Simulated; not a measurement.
## Volume per atom (Å³) in related cells

A. Zr (hcp, P6₃/mmc)
B. ZrN (rock salt, Fm-3m)
C. Nb (bcc, Im-3m)
D. NbN (rock salt, Fm-3m)

Computed with an electronic-structure code (plane waves, PAW), its PAW set soft_1. Each column's cells are at rest at that level. Cells are local rest points, mostly with their start's symmetry. The d electrons get no Hubbard U.

```
cell    PBE  r2SCAN (own geometry)
----  -----  ---------------------
A     23.41                  23.51
B     12.13                  12.06
C     18.16                  18.05
D     10.80                  10.73
```

With PBE the value is lowest for D and highest for A. With r2SCAN (own geometry) the value is lowest for D and highest for A.

The program is a code for electronic structure.
